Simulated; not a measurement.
Input (PBE/def2-TZVPD):

Input:
```yaml
crystal:
  periodic: [false, false, false]
  atoms:
    - {symbol: C, position_ang: [-1.07418128, -0.21162505, -0.02193321]}
    - {symbol: O, position_ang: [-0.80426615, -1.25850516, -0.41995211]}
    - {symbol: O, position_ang: [0.06884204, 0.79292447, 0.19070633]}
    - {symbol: H, position_ang: [-1.99935379, 0.30549760, 0.23784596]}
    - {symbol: C, position_ang: [1.50958716, 0.37523867, 0.11783599]}
    - {symbol: H, position_ang: [2.04525726, 1.24843873, -0.23885472]}
    - {symbol: H, position_ang: [1.81242425, 0.05625082, 1.10994200]}
    - {symbol: H, position_ang: [1.53355499, -0.43558812, -0.60121075]}
    - {symbol: H, position_ang: [-0.12092511, 1.56836467, 0.75082691]}
basis:
  gaussian:
    orbitals: def2-TZVPD
hamiltonian:
  xc: {name: PBE}
total_charge: 1
output: {forces: true}
```

Output:

```
WARN dft: RAYON_NUM_THREADS=4 ignored (pool sized by the plan → 4); use --threads N
Functional definition: PBE
integrals: 0.09 GiB planned
971 factors; their error is unknown
mean field: 0.83 GiB planned
mean field evaluation 1: about -6220.5321 eV, gradient 9.5e1 eV
mean field evaluation 2: about -6175.2948 eV, gradient 1.8e2 eV
mean field evaluation 4: about -6235.1266 eV, gradient 2.6e1 eV
mean field evaluation 8: about -6236.2150 eV, gradient 1.4e-1 eV
mean field evaluation 16: about -6236.1813 eV, gradient 6.8e-3 eV
mean field -6236.18128668 eV, -229.1754352502 hartree, gradient 5.9e-6 eV, S^2 0.000000; 0 other end points of the search recorded, 0 dependent functions left out
the calculation of the forces begins
reference -6236.18133027 eV, -229.1754368519 hartree; 16, 16 occupied and 183, 183 virtual orbitals, 971 factors
Total energy: -6236.18133027 eV, -229.1754368519 hartree
Atom 0 at    -1.074181    -0.211625    -0.021933 Å, force    -0.181577     0.715511     0.308962 eV/Å
Atom 1 at    -0.804266    -1.258505    -0.419952 Å, force     0.239232    -1.131326    -0.437676 eV/Å
Atom 2 at     0.068842     0.792924     0.190706 Å, force     0.243175    -0.089472    -0.212530 eV/Å
Atom 3 at    -1.999354     0.305498     0.237846 Å, force    -0.269749     0.169776     0.074448 eV/Å
Atom 4 at     1.509587     0.375239     0.117836 Å, force    -0.252919     0.095198     0.062416 eV/Å
Atom 5 at     2.045257     1.248439    -0.238855 Å, force     0.163780     0.241064    -0.106150 eV/Å
Atom 6 at     1.812424     0.056251     1.109942 Å, force     0.108742    -0.094276     0.277101 eV/Å
Atom 7 at     1.533555    -0.435588    -0.601211 Å, force     0.014543    -0.239022    -0.212851 eV/Å
Atom 8 at    -0.120925     1.568365     0.750827 Å, force    -0.065226     0.332548     0.246279 eV/Å
Dipole moment:     0.034681     0.752772     0.384521 e Å
```
